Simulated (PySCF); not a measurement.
Isomers of C6H10, one GFN2-xTB conformer each. Single-point energies are computed at PBE0/pcSseg-1 (PySCF, gas phase, no added dispersion term), electronic only.

```tsv
SMILES	GFN2-xTB relative energy (kcal/mol)
C=CC(=C)CC	30.1
C=C=CCCC	38.5
C=CC=C(C)C	25.5
C=C1CC(C)C1	18.1
CC1=C[C@@H](C)C1	21.8
C#CC(C)(C)C	33.6
C1CC1C1CC1	23.7
CC=C=CCC	36.0
C1C[C@@H]2C[C@@H]2C1	0.0
```

Conformers: `[CH2:1]=[CH:2][C:3](=[CH2:4])[CH2:5][CH3:6]` with C1–C2–C3–C4 -179°, C2–C3–C5–C6 79°; `[CH2:1]=[C:2]=[CH:3][CH2:4][CH2:5][CH3:6]` with C2–C3–C4–C5 112°, C3–C4–C5–C6 179°; `[CH2:1]=[CH:2][CH:3]=[C:4]([CH3:5])[CH3:6]` with C1–C2–C3–C4 180°; `[CH2:1]1[CH2:2][CH:3]1[CH:4]1[CH2:5][CH2:6]1` with C2–C3–C4–C5 110°; `[CH3:1][CH:2]=[C:3]=[CH:4][CH2:5][CH3:6]` with C3–C4–C5–C6 118°; `[CH2:1]1[CH2:2][C@@H:3]2[CH2:4][C@@H:5]2[CH2:6]1` with C6–C1–C2–C3 27°, C1–C2–C3–C4 48°, C2–C3–C4–C5 -97°, C3–C4–C5–C6 97°.

Task: What does PBE0/pcSseg-1 give for the same structures?

Result: 
```tsv
SMILES	PBE0/pcSseg-1 E (Eh)	PBE0/pcSseg-1 (kcal/mol)	GFN2-xTB (kcal/mol)	point group
C1C[C@@H]2C[C@@H]2C1	-234.31636	0.0	0.0	Cs
C=CC=C(C)C	-234.30092	9.7	25.5	Cs
C=CC(=C)CC	-234.29391	14.1	30.1	C1
CC1=C[C@@H](C)C1	-234.29098	15.9	21.8	–
C=C1CC(C)C1	-234.28939	16.9	18.1	Cs
C1CC1C1CC1	-234.27912	23.4	23.7	C2h
CC=C=CCC	-234.27777	24.2	36.0	C1
C=C=CCCC	-234.27410	26.5	38.5	C1
C#CC(C)(C)C	-234.27009	29.0	33.6	C3v
```

Both levels put the same isomer lowest; measured from each level's own lowest isomer, the values differ by up to 16.0 kcal/mol (C=CC(=C)CC: 30.1 against 14.1). As drawn, the lowest has a three-membered ring, which the highest lacks; the highest has a C≡C bond and a quaternary carbon, which the lowest lacks. Neighbours under 2.5 kcal/mol apart (C=CC(=C)CC and CC1=C[C@@H](C)C1; CC1=C[C@@H](C)C1 and C=C1CC(C)C1; C1CC1C1CC1 and CC=C=CCC; CC=C=CCC and C=C=CCCC) can change places with a better method, another conformer or zero-point energy.

Task: Which frontier levels, dipoles and rotational constants go with these structures?

Result: 
| SMILES | HOMO (eV, PBE0/pcSseg-1) | LUMO (eV) | dipole (D) | A, B, C (MHz) |
| --- | --- | --- | --- | --- |
| C1C[C@@H]2C[C@@H]2C1 | -7.65 | 1.50 | 0.20 | 5609, 4294, 3148 |
| C=CC=C(C)C | -6.27 | -0.49 | 0.89 | 7828, 1956, 1596 |
| C=CC(=C)CC | -6.70 | -0.75 | 0.27 | 4144, 3347, 2081 |
| CC1=C[C@@H](C)C1 | -6.80 | 0.75 | 0.35 | 8987, 2334, 2110 |
| C=C1CC(C)C1 | -7.01 | 0.33 | 0.61 | 8649, 2460, 2157 |
| C1CC1C1CC1 | -7.24 | 1.57 | 0.00 | 9297, 2275, 2044 |
| CC=C=CCC | -7.08 | 0.61 | 0.28 | 13001, 1357, 1338 |
| C=C=CCCC | -7.21 | 0.46 | 0.48 | 12327, 1385, 1349 |
| C#CC(C)(C)C | -7.68 | 1.40 | 0.71 | 4567, 2731, 2731 |

Cost: 9 timed runs behind this (PBE0/pcSseg-1 NMR shielding; inputs of 16 atoms) took 11 to 56 s of wall time each (median 18 s), on one thread of various Arm Neoverse and Intel Xeon processors (where recorded). Some hosts were shared with other jobs.
